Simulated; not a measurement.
The input, for the program:

```yaml
crystal:
  periodic: [false, false, false]
  atoms:
    - {symbol: C, position_ang: [0.000000, -0.932795, 1.886850]}
    - {symbol: Ga, position_ang: [0.000000, 0.371055, 0.454194]}
    - {symbol: Cl, position_ang: [0.000000, -0.357987, -1.596247]}
    - {symbol: H, position_ang: [0.000000, -1.960282, 2.243752]}
basis:
  gaussian: {orbitals: cc-pVDZ}
total_charge: 1
magnetization: {spin_polarized: true, initial_magnetization: 4}
correlation: {method: ccsd_t, electrons: outside_noble_gas}
scf: {omitted_lower_state_checks: [cluster_reference]}
output: {forces: true}
```

```sh
$ dft run in.yaml --threads 1 --pin off --events-out ev --progress --plain --max-ram 2393MiB
```

Log:

```
these checks for a lower state are left out or cut short: cluster_reference
695 factors; integrals over basis functions are off by at most 6.3e-4 eV
mean field evaluation 1: about -65869.6513 eV, gradient 1.4e1 eV
mean field evaluation 2: about -65869.7032 eV, gradient 1.4e1 eV
mean field evaluation 4: about -65871.7092 eV, gradient 2.6e0 eV
mean field evaluation 8: about -65871.8813 eV, gradient 3.9e-1 eV
mean field evaluation 16: about -65871.9051 eV, gradient 4.8e-6 eV
mean field evaluation 32: about -65871.7813 eV, gradient 2.6e-3 eV
mean field evaluation 64: about -65871.9049 eV, gradient 1.7e-1 eV
mean field -65871.90507771 eV, -2420.7478620249 hartree, gradient 4.8e-6 eV, S^2 6.034046; 9 other end points of the search recorded, 0 dependent functions left out
20 core orbitals not correlated: weight in the atoms' cores, before any rotation towards them, 0.748 or more for the frozen orbitals, at most 0.253 for the correlated occupied ones
reference -65871.90507771 eV, -2420.7478620249 hartree; 9, 5 occupied and 35, 39 virtual orbitals, 695 factors
second order -6.04010893 eV of doubles, -0.00000000 eV of singles
cycle   1  -6.82276955 eV  change   -7.8e-1 eV  update   6.7e-2
cycle   2  -7.08812288 eV  change   -2.7e-1 eV  update   2.8e-2
cycle   3  -7.12383425 eV  change   -3.6e-2 eV  update   1.3e-2
cycle   4  -7.12206631 eV  change    1.8e-3 eV  update   6.3e-3
cycle   5  -7.12170852 eV  change    3.6e-4 eV  update   3.9e-3
cycle   6  -7.12294553 eV  change   -1.2e-3 eV  update   2.7e-3
cycle   7  -7.12342708 eV  change   -4.8e-4 eV  update   2.2e-3
cycle   8  -7.12382417 eV  change   -4.0e-4 eV  update   1.5e-3
cycle   9  -7.12414955 eV  change   -3.3e-4 eV  update   9.0e-4
cycle  10  -7.12435464 eV  change   -2.1e-4 eV  update   4.9e-4
cycle  11  -7.12447710 eV  change   -1.2e-4 eV  update   2.6e-4
cycle  12  -7.12450196 eV  change   -2.5e-5 eV  update   1.3e-4
cycle  13  -7.12444679 eV  change    5.5e-5 eV  update   6.4e-5
cycle  14  -7.12438334 eV  change    6.3e-5 eV  update   2.8e-5
cycle  15  -7.12437228 eV  change    1.1e-5 eV  update   9.9e-6
cycle  16  -7.12436989 eV  change    2.4e-6 eV  update   4.7e-6
cycle  17  -7.12437199 eV  change   -2.1e-6 eV  update   2.3e-6
cycle  18  -7.12437177 eV  change    2.2e-7 eV  update   1.2e-6
cycle  19  -7.12437134 eV  change    4.4e-7 eV  update   3.9e-7
cycle  20  -7.12437110 eV  change    2.4e-7 eV  update   1.7e-7
cycle  21  -7.12437100 eV  change    1.0e-7 eV  update   8.4e-8
cycle  22  -7.12437096 eV  change    3.7e-8 eV  update   4.2e-8
perturbative correction -0.15964491 eV, -0.0058668422 hartree
the calculation of the forces begins
Total energy: -65879.18909358 eV, -2421.0155446708 hartree
Atom 0 at     0.000000    -0.932795     1.886850 Å, force    -0.000000     0.242255    -0.496652 eV/Å
Atom 1 at     0.000000     0.371055     0.454194 Å, force     0.000000     1.622544     3.584350 eV/Å
Atom 2 at     0.000000    -0.357987    -1.596247 Å, force    -0.000000    -1.408296    -3.387808 eV/Å
Atom 3 at     0.000000    -1.960282     2.243752 Å, force     0.000000    -0.456503     0.300109 eV/Å
Dipole moment:    -0.000000    -0.139686    -0.318742 e Å
Checks for a lower state left out: cluster_reference
```

Forces (eV/Å):
```
C    0.000  0.242 -0.497
Ga   0.000  1.623  3.584
Cl   0.000 -1.408 -3.388
H    0.000 -0.457  0.300
```

Ran on 1 thread of Arm Neoverse V2, shared host: 14 s wall, 0.22 GiB peak host memory.
